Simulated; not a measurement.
in.yaml

```yaml
crystal:
  periodic: [false, false, false]
  atoms:
    - {symbol: Ge, position_ang: [-0.015433, -0.009008, 0.210040]}
    - {symbol: As, position_ang: [-0.016266, -0.025151, -1.892113]}
    - {symbol: H, position_ang: [0.031698, 0.034159, 1.682073]}
basis:
  gaussian: {orbitals: cc-pVDZ}
correlation: {method: fic_mrcisd_q_relaxed, electrons: outside_noble_gas, active_space: {window: {electrons: 8, orbitals: 5}}}
accuracy: high
scf: {lower_state_search: full}
```

```sh
$ dft run in.yaml --threads 1 --pin off --events-out ev --progress --plain --max-ram 2393MiB
```

The program prints:

```
1139 factors; integrals over basis functions are off by at most 4.5e-9 eV
mean field evaluation 1: about -117281.0552 eV, gradient 1.4e1 eV
mean field evaluation 2: about -117281.0676 eV, gradient 1.4e1 eV
mean field evaluation 4: about -117282.0616 eV, gradient 1.6e0 eV
mean field evaluation 8: about -117282.0844 eV, gradient 4.2e-4 eV
mean field -117282.08439906 eV, -4310.0371050135 hartree, gradient 2.0e-8 eV, S^2 0.000000; 0 other end points of the search recorded, 0 dependent functions left out; unrestricted orbitals would lower it
reference -117282.08439906 eV, -4310.0371050135 hartree; 33, 33 occupied and 26, 26 virtual orbitals, 1139 factors
state -117282.67348247 eV, -4310.0587534296 hartree
contracted CI cycle   1: correlation -0.00000000 eV, -0.0000000000 hartree, residual 1.51e1 eV
contracted CI cycle   2: correlation -4.57930441 eV, -0.1682863330 hartree, residual 3.49e0 eV
contracted CI cycle   3: correlation -4.86735116 eV, -0.1788718558 hartree, residual 1.35e0 eV
contracted CI cycle   4: correlation -4.91312963 eV, -0.1805541838 hartree, residual 5.38e-1 eV
contracted CI cycle   5: correlation -4.92148853 eV, -0.1808613675 hartree, residual 2.15e-1 eV
contracted CI cycle   6: correlation -4.92269928 eV, -0.1809058619 hartree, residual 9.24e-2 eV
contracted CI cycle   7: correlation -4.92291255 eV, -0.1809136994 hartree, residual 3.52e-2 eV
contracted CI cycle   8: correlation -4.92294627 eV, -0.1809149386 hartree, residual 1.49e-2 eV
contracted CI cycle   9: correlation -4.92295184 eV, -0.1809151432 hartree, residual 6.28e-3 eV
contracted CI cycle  10: correlation -4.92295291 eV, -0.1809151825 hartree, residual 2.23e-3 eV
contracted CI cycle  11: correlation -4.92295303 eV, -0.1809151869 hartree, residual 6.94e-4 eV
contracted CI cycle  12: correlation -4.92295304 eV, -0.1809151873 hartree, residual 2.47e-4 eV
contracted CI cycle  13: correlation -4.92295304 eV, -0.1809151873 hartree, residual 9.61e-5 eV
contracted CI cycle  14: correlation -4.92295304 eV, -0.1809151873 hartree, residual 3.76e-5 eV
contracted CI cycle  15: correlation -4.92295304 eV, -0.1809151873 hartree, residual 1.50e-5 eV
contracted CI cycle  16: correlation -4.92295304 eV, -0.1809151873 hartree, residual 5.50e-6 eV
state -117282.67348247 eV, -4310.0587534296 hartree; corrected -117288.25501835 eV, -4310.2638710899 hartree
Total energy: -117288.25501835 eV, -4310.2638710899 hartree
```

Ran on 1 thread of AMD EPYC, shared host: 22 s wall, 0.22 GiB peak host memory.
